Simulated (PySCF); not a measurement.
## C4H8O: core ionisation energies

C4H8O.
SMILES with atom numbers: `[CH3:1][CH:2]([CH3:3])[CH:4]=[O:5]`

Cartesian coordinates in Å at the GFN2-xTB level; atoms count from 1:
```
atom  x, y, z in Å
C1     1.322   -0.456    0.047
C2     0.012    0.192   -0.405
C3    -1.174   -0.738   -0.141
C4    -0.200    1.469    0.363
O5    -0.342    2.558   -0.115
H6     1.481   -1.387   -0.493
H7     1.290   -0.677    1.112
H8     2.163    0.205   -0.147
H9     0.064    0.428   -1.472
H10   -1.040   -1.673   -0.680
H11   -2.103   -0.278   -0.470
H12   -1.254   -0.961    0.922
H13   -0.224    1.319    1.462
```

Computed with delta-SCF UKS SCAN, pcX-2 on the ionised atom, pcseg-1 elsewhere, spin-free X2C in PySCF 2.14.0. Binding energies are ΔSCF values: E(core-ionised, relaxed orbitals) − E(ground state) at a fixed geometry, referred to the vacuum level.

Question: What binding energy does each computed site have?

Answer: 
| atom(s) | environment | level | binding energy (eV) | above the level's lowest (eV) | count |
| --- | --- | --- | --- | --- | --- |
| C1/C3 | methyl carbon | C 1s | 290.96 | 0.00 | 2 |
| C2 | sp3 carbon next to a carbonyl | C 1s | 291.05 | +0.09 | 1 |
| C4 | aldehyde carbon | C 1s | 293.43 | +2.47 | 1 |
| O5 | aldehyde oxygen | O 1s | 538.08 | 0.00 | 1 |

Lowest listed C 1s: C1/C3, bonded to C and 3 H. Highest, 2.47 eV above it: C4, bonded to O (double bond), C and H. The widest gap between neighbouring values is 2.38 eV, between 291.05 and 293.43 eV.

Question: Which photon energy gives electrons from C 1s of C2 a kinetic energy of 100 eV, and what is their de Broglie wavelength?

Answer: hν = 291.05 + 100 = 391.05 eV, recoil neglected; λ = 12.264 Å/√(E/eV) = 1.23 Å.

Atoms equivalent by their bonding share one computed value, that of the first of them. Isolated species at its GFN2-xTB geometry (one conformer only).

Time and hardware: the PySCF run behind this (13 atoms in its input) took 18 s on one thread (processor not recorded).
